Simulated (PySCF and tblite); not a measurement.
Values are calculated unless marked as measured or tabulated.
C4H8, numbered as in [CH2:1]=[CH:2][CH2:3][CH3:4]. The same 2 conformers on PBE0-D3(BJ)/def2-SVP geometries, with only the functional of the single-point energies changed (basis set def2-TZVP, solvent none (gas phase), D3(BJ) where defined; PySCF).

Torsions listed: C1–C2–C3–C4. Of a mirror pair one member is shown.

```json
{"conformer": "1", "shape": "-120°", "symmetry": "C1 (pair)", "dipole D": "0.41"}
{"conformer": "2", "shape": "0°", "symmetry": "Cs", "dipole D": "0.51"}
```

Energies (kcal/mol) above conformer 1 and its weight at 298.15 K (thermal terms from GFN2-xTB):

```json
{"functional": "PBE0", "E(2) − E(1)": "-0.08", "weight of 1 (%)": "70"}
{"functional": "TPSS", "E(2) − E(1)": "0.08", "weight of 1 (%)": "75"}
{"functional": "HSE06", "E(2) − E(1)": "?", "weight of 1 (%)": "?"}
{"functional": "BLYP", "E(2) − E(1)": "0.18", "weight of 1 (%)": "78"}
{"functional": "M06-2X", "E(2) − E(1)": "-0.32", "weight of 1 (%)": "61"}
{"functional": "B3LYP", "E(2) − E(1)": "0.08", "weight of 1 (%)": "75"}
{"functional": "r2SCAN", "E(2) − E(1)": "-0.16", "weight of 1 (%)": "67"}
```

Q: What does HSE06 give?

A: E(2) − E(1) = -0.04 kcal/mol, weight of conformer 1 72 %.

Q: How much does the choice of functional matter?

A: The widest range is that of E(2) − E(1), which runs from -0.32 (M06-2X) to 0.18 kcal/mol (BLYP), a spread of 0.50, against RT = 0.59.

Timing: 7 timed runs behind this (inputs of 12 atoms) took 8.2 to 36 s of wall time each (median 23 s), on one thread of Arm Neoverse V1. The hosts were shared with other jobs.
